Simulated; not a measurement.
We consider fcc Sr, described by LDA (plane waves, PAW).

Settings: plane-wave cutoff 520 eV, 18×18×18 k mesh, Fermi–Dirac smearing of a width set by the program, scalar-relativistic PAW data made under PBE.

Computed at the level's own relaxed cell.

Hill averages of the elastic tensor: K = 13.7 GPa, G = 6.8 GPa. Volume 48.599 Å³/atom, mean atomic mass 87.620 u.

### Question
Work out the density, the sound velocities of a polycrystal and the elastic Debye temperature at this level.

### Answer
ρ = 1.66054 × 87.620/48.599 = 2.994 g/cm³. v_l = √[(K + 4G/3)/ρ] = 2.758 km/s and v_t = √(G/ρ) = 1.507 km/s. The mean follows from 3/v_m³ = 1/v_l³ + 2/v_t³: v_m = 1.681 km/s. Θ_D = (ħ/k_B) v_m (6π²/V)^(1/3) = 76.38 K Å s/km × 1.681 × 1.0681 Å⁻¹ = 137 K, counting all atoms of the cell.
